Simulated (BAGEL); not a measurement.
**C5H10 (2-methyl-1-butene) at 4 levels**

We compute a comparison of 4 runs (B3LYP/6-31G*, B3LYP/cc-pVDZ, PBE0/cc-pVDZ, RI-MP2/cc-pVDZ) of C5H10 (2-methyl-1-butene). 

The calculation is run with BAGEL 1.2.2.

### 1 The system as given

C5H10 has 15 atoms, charge 0, and is taken as a singlet. As SMILES, `C=C(C)CC`. The coordinates come from a PBE0-D4/def2-TZVP relaxation. This is one conformer, not always the lowest.

Bond lengths: C1–C2 1.329 Å, C2–C3 1.497 Å, C2–C4 1.502 Å, C4–C5 1.525 Å, C1–H6 1.085 Å, C1–H7 1.085 Å, C3–H8 1.091 Å, C3–H9 1.094 Å, C3–H10 1.095 Å, C4–H11 1.093 Å, C4–H12 1.098 Å, C5–H13 1.093 Å, C5–H14 1.092 Å, C5–H15 1.092 Å. Some angles: C1–C2–C3 121.8°, C1–C2–C4 121.5°, C3–C2–C4 116.7°, C2–C4–C5 113.7°, C2–C1–H6 121.4°, C2–C1–H7 121.6°, C2–C3–H8 111.5°, C2–C3–H9 111.4°, C2–C3–H10 110.7°, C2–C4–H11 109.0°.

### 2 The energy at B3LYP/6-31G(d) (density fitting with cc-pvqz-jkfit, spherical functions) (run 1)

Contents of input.json:

```json
{ "bagel" : [

{
  "title" : "molecule",
  "basis" : "6-31gs.json",
  "df_basis" : "cc-pvqz-jkfit",
  "angstrom" : "true",
  "geometry" : [
    { "atom" : "C", "xyz" : [   -0.790900,    0.392620,    1.717360 ] },
    { "atom" : "C", "xyz" : [   -0.538220,    0.024840,    0.465090 ] },
    { "atom" : "C", "xyz" : [   -1.438320,    0.409310,   -0.666970 ] },
    { "atom" : "C", "xyz" : [    0.666100,   -0.802210,    0.117660 ] },
    { "atom" : "C", "xyz" : [    1.657750,   -0.088760,   -0.795580 ] },
    { "atom" : "H", "xyz" : [   -0.135290,    0.106820,    2.533010 ] },
    { "atom" : "H", "xyz" : [   -1.661170,    0.989040,    1.969480 ] },
    { "atom" : "H", "xyz" : [   -2.313060,    0.956470,   -0.313870 ] },
    { "atom" : "H", "xyz" : [   -0.917070,    1.038020,   -1.395120 ] },
    { "atom" : "H", "xyz" : [   -1.781430,   -0.478710,   -1.208720 ] },
    { "atom" : "H", "xyz" : [    1.170050,   -1.103310,    1.039900 ] },
    { "atom" : "H", "xyz" : [    0.332180,   -1.725050,   -0.373810 ] },
    { "atom" : "H", "xyz" : [    2.007240,    0.840290,   -0.338620 ] },
    { "atom" : "H", "xyz" : [    2.528720,   -0.719110,   -0.987990 ] },
    { "atom" : "H", "xyz" : [    1.213420,    0.159730,   -1.761810 ] }
  ]
},
{
  "title" : "ks",
  "xc_func" : "b3lyp"
},
{
  "title" : "print",
  "file" : "orbitals.molden",
  "orbitals" : "true"
}

]}
```

The basis set 6-31G* is read from a file made from the Basis Set Exchange's data (not shown).

Launch:

```console
$ BAGEL_NUM_THREADS=1 BAGEL input.json > input.out
```

Log:

```text
* using 1 threads per process

  ===============================================================
  ===============================================================

  *** Geometry ***

  { "atom" : "C", "xyz" : [     -1.494584,      0.741944,      3.245340 ] },
  { "atom" : "C", "xyz" : [     -1.017088,      0.046941,      0.878893 ] },
  { "atom" : "C", "xyz" : [     -2.718031,      0.773484,     -1.260391 ] },
[... 11 lines of this table left out ...]
  { "atom" : "H", "xyz" : [      2.293031,      0.301846,     -3.329338 ] },

  Number of auxiliary basis functions:     1040

  Since a DF basis is specified, we compute 2- and 3-index integrals:
    o Being stored without compression. Storage requirement is 0.067 GB

  Number of basis functions:       90
  Number of electrons      :       40

    * METHOD: MOLECULE                             1.08

  *** Kohn-Sham DFT ***

    * Removing 30568 points whose weight is below 1.00e-10
    * Grid points: 193022

  === Nuclear Repulsion ===
   176.5649016822

       - DIIS with orbital gradients will be used.

  === KS iteration (b3lyp / 6-31gs.json) ===
      0       -149.53437557          0.16887290           0.65
      1       -143.27796476          0.14786801           0.64
      2       -149.15149224          0.19336661           0.67
[... 17 lines of this table left out ...]
     20       -196.53531972          0.00000001           0.61
    * SCF iteration converged.

    * Permanent dipole moment:
           (   -0.050104,     0.050586,     0.188918) a.u.

    * METHOD: KS                                  14.59

    * METHOD: PRINT                                0.01

  ===============================================================
```

Run time: 16 s. Hardware: 1 thread of Intel Xeon 6975P-C (Granite Rapids), shared host; peak memory 0.79 GiB.

### 3 The energy at B3LYP/cc-pVDZ (density fitting with cc-pvqz-jkfit) (run 2)

Contents of input.json:

```json
{ "bagel" : [

{
  "title" : "molecule",
  "basis" : "cc-pvdz.json",
  "df_basis" : "cc-pvqz-jkfit",
  "angstrom" : true,
  "geometry" : [
    { "atom" : "C", "xyz" : [      -0.790900,       0.392620,       1.717360 ] },
    { "atom" : "C", "xyz" : [      -0.538220,       0.024840,       0.465090 ] },
    { "atom" : "C", "xyz" : [      -1.438320,       0.409310,      -0.666970 ] },
    { "atom" : "C", "xyz" : [       0.666100,      -0.802210,       0.117660 ] },
    { "atom" : "C", "xyz" : [       1.657750,      -0.088760,      -0.795580 ] },
    { "atom" : "H", "xyz" : [      -0.135290,       0.106820,       2.533010 ] },
    { "atom" : "H", "xyz" : [      -1.661170,       0.989040,       1.969480 ] },
    { "atom" : "H", "xyz" : [      -2.313060,       0.956470,      -0.313870 ] },
    { "atom" : "H", "xyz" : [      -0.917070,       1.038020,      -1.395120 ] },
    { "atom" : "H", "xyz" : [      -1.781430,      -0.478710,      -1.208720 ] },
    { "atom" : "H", "xyz" : [       1.170050,      -1.103310,       1.039900 ] },
    { "atom" : "H", "xyz" : [       0.332180,      -1.725050,      -0.373810 ] },
    { "atom" : "H", "xyz" : [       2.007240,       0.840290,      -0.338620 ] },
    { "atom" : "H", "xyz" : [       2.528720,      -0.719110,      -0.987990 ] },
    { "atom" : "H", "xyz" : [       1.213420,       0.159730,      -1.761810 ] }
  ]
},

{
  "title" : "ks",
  "xc_func" : "b3lyp"
},

{
  "title" : "print",
  "file" : "orbitals.molden",
  "orbitals" : true
}

]}
```

The basis set cc-pVDZ is read from a file made from the Basis Set Exchange's data (not shown).

Launch:

```console
$ BAGEL_NUM_THREADS=1 BAGEL input.json > input.out
```

Log:

```text
* using 1 threads per process

  ===============================================================
  ===============================================================

  *** Geometry ***

  { "atom" : "C", "xyz" : [     -1.494584,      0.741944,      3.245340 ] },
  { "atom" : "C", "xyz" : [     -1.017088,      0.046941,      0.878893 ] },
  { "atom" : "C", "xyz" : [     -2.718031,      0.773484,     -1.260391 ] },
[... 11 lines of this table left out ...]
  { "atom" : "H", "xyz" : [      2.293031,      0.301846,     -3.329338 ] },

  Number of auxiliary basis functions:     1040

  Since a DF basis is specified, we compute 2- and 3-index integrals:
    o Being stored without compression. Storage requirement is 0.120 GB

  Number of basis functions:      120
  Number of electrons      :       40

    * METHOD: MOLECULE                             1.19

  *** Kohn-Sham DFT ***

    * Removing 30568 points whose weight is below 1.00e-10
    * Grid points: 193022

  === Nuclear Repulsion ===
   176.5649016822

       - DIIS with orbital gradients will be used.

  === KS iteration (b3lyp / cc-pvdz.json) ===
      0       -151.04935664          0.09938192           0.84
      1       -134.05221787          0.14887668           0.81
      2       -148.54525924          0.14259672           0.80
[... 15 lines of this table left out ...]
     18       -196.54322192          0.00000000           0.83
    * SCF iteration converged.

    * Permanent dipole moment:
           (   -0.052428,     0.058276,     0.211230) a.u.

    * METHOD: KS                                  16.91

    * METHOD: PRINT                                0.01

  ===============================================================
```

Run time: 18 s. Hardware: 1 thread of Intel Xeon 6975P-C (Granite Rapids), shared host; peak memory 1.1 GiB.

Run 3 isn't shown in full; the table further down has it.

### 4 The energy at RI-MP2/cc-pVDZ (density fitting with cc-pvqz-jkfit) (run 4)

Contents of calc.json:

```json
{ "bagel" : [

{
  "title" : "molecule",
  "basis" : "cc-pvdz.json",
  "df_basis" : "cc-pvqz-jkfit",
  "angstrom" : true,
  "geometry" : [
    { "atom" : "C", "xyz" : [      -0.790900,       0.392620,       1.717360 ] },
    { "atom" : "C", "xyz" : [      -0.538220,       0.024840,       0.465090 ] },
    { "atom" : "C", "xyz" : [      -1.438320,       0.409310,      -0.666970 ] },
    { "atom" : "C", "xyz" : [       0.666100,      -0.802210,       0.117660 ] },
    { "atom" : "C", "xyz" : [       1.657750,      -0.088760,      -0.795580 ] },
    { "atom" : "H", "xyz" : [      -0.135290,       0.106820,       2.533010 ] },
    { "atom" : "H", "xyz" : [      -1.661170,       0.989040,       1.969480 ] },
    { "atom" : "H", "xyz" : [      -2.313060,       0.956470,      -0.313870 ] },
    { "atom" : "H", "xyz" : [      -0.917070,       1.038020,      -1.395120 ] },
    { "atom" : "H", "xyz" : [      -1.781430,      -0.478710,      -1.208720 ] },
    { "atom" : "H", "xyz" : [       1.170050,      -1.103310,       1.039900 ] },
    { "atom" : "H", "xyz" : [       0.332180,      -1.725050,      -0.373810 ] },
    { "atom" : "H", "xyz" : [       2.007240,       0.840290,      -0.338620 ] },
    { "atom" : "H", "xyz" : [       2.528720,      -0.719110,      -0.987990 ] },
    { "atom" : "H", "xyz" : [       1.213420,       0.159730,      -1.761810 ] }
  ]
},

{
  "title" : "hf"
},

{
  "title" : "mp2",
  "ncore" : 5
}

]}
```

The basis set cc-pVDZ is read from a file made from the Basis Set Exchange's data (not shown).

Launch:

```console
$ BAGEL_NUM_THREADS=1 BAGEL calc.json > calc.out
```

Log:

```text
* using 1 threads per process

  ===============================================================
  ===============================================================

  *** Geometry ***

  { "atom" : "C", "xyz" : [     -1.494584,      0.741944,      3.245340 ] },
  { "atom" : "C", "xyz" : [     -1.017088,      0.046941,      0.878893 ] },
  { "atom" : "C", "xyz" : [     -2.718031,      0.773484,     -1.260391 ] },
[... 11 lines of this table left out ...]
  { "atom" : "H", "xyz" : [      2.293031,      0.301846,     -3.329338 ] },

[... 23 lines left out ...]
    * SCF iteration converged.
[... 1 line left out ...]
    * Permanent dipole moment:
[... 2 lines left out ...]
    * METHOD: HF                                   3.25

  *** RHF ***

  === Nuclear Repulsion ===
   176.5649016822

      * DIIS with orbital gradients will be used.

  === RHF iteration (cc-pvdz.json) ===
      0       -195.15941067          0.00000000           0.21
    * SCF iteration converged.

    * Permanent dipole moment:
           (   -0.053100,     0.054394,     0.199170) a.u.

  === DF-MP2 calculation ===

    * freezing 5 orbitals
    * 3-index integral transformation done
    * assembly done

      MP2 correlation energy:   -0.7058732837      0.20

      MP2 total energy:       -195.8652839488

    * METHOD: MP2                                  0.66

  ===============================================================
```

It took 5.4 s on 1 thread of Intel Xeon 6975P-C (Granite Rapids), shared host; peak memory 0.34 GiB.

### 5 All runs side by side

| run | level | frozen core orbitals | energy (Eh) | dipole moment (D) | HOMO energy (eV) | LUMO energy (eV) | wall time |
| --- | --- | --- | --- | --- | --- | --- | --- |
| 1 | B3LYP/6-31G* (density fitting with cc-pvqz-jkfit, spherical functions) | – | -196.535320 | 0.51 | -6.52 | 0.87 | 16 s |
| 2 | B3LYP/cc-pVDZ (density fitting with cc-pvqz-jkfit) | – | -196.543222 | 0.57 | -6.67 | 0.60 | 18 s |
| 3 | PBE0/cc-pVDZ (density fitting with cc-pvqz-jkfit) | – | -196.295936 | 0.57 | -6.92 | 0.82 | 19 s |
| 4 | RI-MP2/cc-pVDZ (density fitting with cc-pvqz-jkfit) | 5 | -195.865284 | – | – | – | 5.4 s |

### 6 Summary of results

| quantity | value |
| --- | --- |
| run 4: total energy | -195.86528 Eh |
| run 4: correlation energy (5 core orbitals frozen) | -705.9 mEh |

What this shows: Over runs 1, 2, 3 the dipole moment (its size) runs from 0.51 D (B3LYP/6-31G*) to 0.57 D (PBE0/cc-pVDZ). The two ends differ in method and basis. Over runs 1, 2, 3 the HOMO–LUMO gap runs from 7.27 eV (B3LYP/cc-pVDZ) to 7.73 eV (PBE0/cc-pVDZ). Totals of different functionals can't be ranked against each other. All runs together took 58 s, the longest 19 s.
